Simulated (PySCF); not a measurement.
# C3H3ClO (triplet): open-shell or spin-flip excitations

What do calculations give for the open-shell or spin-flip excitations of C3H3ClO (triplet) (`O=C/C=C\Cl`)?

Programs: PySCF 2.14.0, with routines of our own; each step states its level. All values are computed. Atoms count from 0.

## 1. The system as given

8 atoms, charge 0, multiplicity 3; geometry from: GFN2-xTB.

## 2. Open-shell or spin-flip excitations: unrestricted TDDFT M06-2X/def2-SVPD

The job: settings as JSON, then the geometry in Å.

```
{"job": {"kind": "uabs", "xc": "M06-2X", "basis": "def2-SVPD", "nstates": 10, "tda": false}, "charge": 0, "multiplicity": 3}
O     -1.254939     1.309296    -0.047839
C     -1.163134     0.051993     0.111919
C      0.034857    -0.647555     0.080077
C      1.192917     0.071944    -0.139182
Cl     1.036197     1.766849    -0.348652
H     -2.089618    -0.501813     0.284328
H      0.067515    -1.712282     0.220255
H      2.185263    -0.329018    -0.185471
```

Method: unrestricted TDDFT M06-2X/def2-SVPD, vertical, gas phase, core orbitals frozen in the response.

Run with:

```bash
OMP_NUM_THREADS=1 python excited_run.py task.json out
```

This one command runs all jobs of the session in turn.

The program printed:

```text
coarse grid: 34456 points
cycle   1  E = -650.9361025241  dE =  9.566e-01  |g| = 3.929e-01  |ddm| = 2.899e+00
cycle   2  E = -650.8302146681  dE =  1.059e-01  |g| = 6.804e-01  |ddm| = 1.351e+00
cycle   3  E = -651.0255080914  dE = -1.953e-01  |g| = 5.514e-02  |ddm| = 8.149e-01
cycle   4  E = -651.0280412286  dE = -2.533e-03  |g| = 4.916e-02  |ddm| = 1.488e-01
cycle   5  E = -651.0298454121  dE = -1.804e-03  |g| = 1.635e-02  |ddm| = 9.053e-02
cycle   6  E = -651.0304078556  dE = -5.624e-04  |g| = 7.410e-03  |ddm| = 5.907e-02
cycle   7  E = -651.0305816280  dE = -1.738e-04  |g| = 5.032e-03  |ddm| = 3.901e-02
cycle   8  E = -651.0306318841  dE = -5.026e-05  |g| = 1.880e-03  |ddm| = 2.216e-02
cycle   9  E = -651.0306482662  dE = -1.638e-05  |g| = 8.044e-04  |ddm| = 1.572e-02
cycle  10  E = -651.0306503042  dE = -2.038e-06  |g| = 4.738e-04  |ddm| = 5.073e-03
final grid: 72696 points
cycle  11  E = -651.0308435419  dE = -3.599e-06  |g| = 8.252e-04  |ddm| = 2.011e-02
cycle  12  E = -651.0308437258  dE = -1.839e-07  |g| = 7.508e-04  |ddm| = 2.493e-03
cycle  13  E = -651.0308439947  dE = -2.689e-07  |g| = 1.558e-04  |ddm| = 1.196e-03
cycle  14  E = -651.0308440154  dE = -2.069e-08  |g| = 7.845e-05  |ddm| = 3.339e-04
cycle  15  E = -651.0308440264  dE = -1.107e-08  |g| = 3.520e-05  |ddm| = 2.634e-04
cycle  16  E = -651.0308440300  dE = -3.580e-09  |g| = 2.422e-05  |ddm| = 1.443e-04
cycle  17  E = -651.0308440320  dE = -1.963e-09  |g| = 1.515e-05  |ddm| = 1.322e-04
cycle  18  E = -651.0308440327  dE = -6.792e-10  |g| = 5.726e-06  |ddm| = 7.911e-05
converged SCF energy = -651.0308440327

Static polarisability (au): isotropic 58.490, principal 36.765 57.765 80.940

<S^2> of the reference = 2.0289 (exact 2.0000)

Excitations
state   eV       nm        f      <S^2>   main configurations
  1   0.9917   1250.2   0.00000   2.019   Hb->Lb 0.76, H-4b->Lb 0.14, H-2b->Lb 0.10
  2   3.2066    386.7   0.02366   2.040   H-1b->Lb 0.76, Hb->L+1b 0.11
  3   3.3698    367.9   0.00002   2.045   H-2b->Lb 0.58, Hb->Lb 0.22, H-4b->Lb 0.19
  4   3.6152    343.0   0.00145   2.018   Ha->L+3a 0.54, Hb->L+1b 0.43
  5   4.0676    304.8   0.00087   2.083   Ha->L+1a 0.39, Ha->La 0.35, Ha->L+8a 0.12
  6   4.4522    278.5   0.00101   2.045   Ha->La 0.57, Ha->L+1a 0.35
  7   4.6188    268.4   0.02387   2.041   H-6b->Lb 0.49, H-3b->Lb 0.14, Hb->L+1b 0.14, Ha->L+3a 0.10
  8   5.1980    238.5   0.00593   2.051   Ha->L+2a 0.80, Ha->L+1a 0.13
  9   5.5014    225.4   0.00001   2.052   H-4b->Lb 0.65, H-2b->Lb 0.31
 10   5.5690    222.6   0.35326   2.076   Ha->L+3a 0.26, Hb->L+1b 0.26, H-1b->Lb 0.21, H-6b->Lb 0.12
```

It took 53 s on 1 thread of Arm Neoverse V1, shared host; peak memory 0.53 GiB.

In short:

```
quantity  value
    ⟨S²⟩  2.029
```

Löwdin spin populations:

```
atom  value (e)
  O0       0.89
  C1       0.32
  C2       0.04
  C3       0.40
 Cl4       0.26
  H5       0.08
  H6      -0.01
  H7       0.03
```

With diffuse functions Löwdin's scheme smears the spin, so small populations can have the wrong sign.

## 3. Open-shell or spin-flip excitations: collinear spin-flip TDA PBE50/def2-SVPD

The job, as its differences from that of step 2:

```diff
@@ -1,2 +1,2 @@
-{"job": {"kind": "uabs", "xc": "M06-2X", "basis": "def2-SVPD", "nstates": 10, "tda": false}, "charge": 0, "multiplicity": 3}
+{"job": {"kind": "uabs", "xc": "PBE50", "basis": "def2-SVPD", "nstates": 8, "spin_flip": true}, "charge": 0, "multiplicity": 3}
 O     -1.254939     1.309296    -0.047839
```

With the program's defaults for keys left out, this is: collinear spin-flip TDA PBE50/def2-SVPD, vertical, gas phase, core orbitals frozen in the response.

The program printed:

```text
coarse grid: 7832 points
cycle   1  E = -650.6652272367  dE =  9.078e-01  |g| = 3.854e-01  |ddm| = 2.892e+00
cycle   2  E = -650.5928619950  dE =  7.237e-02  |g| = 6.228e-01  |ddm| = 1.288e+00
cycle   3  E = -650.7589280338  dE = -1.661e-01  |g| = 6.005e-02  |ddm| = 7.814e-01
cycle   4  E = -650.7638644529  dE = -4.936e-03  |g| = 4.998e-02  |ddm| = 1.774e-01
cycle   5  E = -650.7665000200  dE = -2.636e-03  |g| = 1.979e-02  |ddm| = 1.117e-01
cycle   6  E = -650.7676320209  dE = -1.132e-03  |g| = 7.788e-03  |ddm| = 9.943e-02
cycle   7  E = -650.7678563607  dE = -2.243e-04  |g| = 5.275e-03  |ddm| = 4.725e-02
cycle   8  E = -650.7679045666  dE = -4.821e-05  |g| = 1.988e-03  |ddm| = 2.524e-02
cycle   9  E = -650.7679143809  dE = -9.814e-06  |g| = 7.000e-04  |ddm| = 1.174e-02
final grid: 72696 points
cycle  10  E = -650.8199025049  dE = -9.117e-06  |g| = 2.724e-03  |ddm| = 3.636e-02
cycle  11  E = -650.8199019239  dE =  5.811e-07  |g| = 3.174e-03  |ddm| = 7.275e-03
cycle  12  E = -650.8199061263  dE = -4.202e-06  |g| = 3.107e-04  |ddm| = 3.611e-03
cycle  13  E = -650.8199062232  dE = -9.689e-08  |g| = 1.614e-04  |ddm| = 7.477e-04
cycle  14  E = -650.8199062923  dE = -6.906e-08  |g| = 8.733e-05  |ddm| = 7.219e-04
cycle  15  E = -650.8199063112  dE = -1.893e-08  |g| = 4.347e-05  |ddm| = 4.049e-04
cycle  16  E = -650.8199063165  dE = -5.287e-09  |g| = 1.738e-05  |ddm| = 2.538e-04
cycle  17  E = -650.8199063170  dE = -5.455e-10  |g| = 7.245e-06  |ddm| = 8.059e-05
converged SCF energy = -650.8199063170

<S^2> of the reference = 2.0645 (exact 2.0000)

Spin-flip excitations, energies against the reference
state   eV       nm        f      <S^2>   main configurations
  1  -0.9734        -   0.00000   0.231   Ha->Lb 0.87
  2   0.9843    633.3   0.00000   1.597   Ha->L+1b 0.91
  3   1.3016    545.0   0.00000   0.650   H-2a->Lb 0.62, H-4a->Lb 0.13
  4   3.1421    301.3   0.18148   0.951   H-1a->Lb 0.74, H-7a->Lb 0.11, Ha->Lb 0.10
  5   3.9493    251.9   0.00017   1.018   Ha->L+6b 0.49, H-1a->L+1b 0.43
  6   4.7174    217.9   0.00082   1.084   H-4a->Lb 0.48, H-2a->Lb 0.24, H-6a->Lb 0.11, H-9a->Lb 0.08
  7   4.9077    210.8   0.02518   1.104   Ha->L+3b 0.42, Ha->L+2b 0.31, Ha->L+10b 0.10
  8   5.1104    203.8   0.19668   1.056   H-3a->Lb 0.39, H-7a->Lb 0.32, H-1a->Lb 0.17
```

Run time: 9.6 s. Hardware: 1 thread of Arm Neoverse V1, shared host; peak memory 0.53 GiB.

The ⟨S²⟩ below is that of the reference state, of multiplicity 3.

In short:

```
quantity  value
    ⟨S²⟩  2.064
```

## 4. What came out

| quantity | value |
| --- | --- |
| lowest and brightest state of nearly pure spin, of 10 (step 2, unrestricted TDDFT M06-2X/def2-SVPD) | 0.99 eV; 5.57 eV, f = 0.353 |

In words: The spin-flip states are mixed in spin.
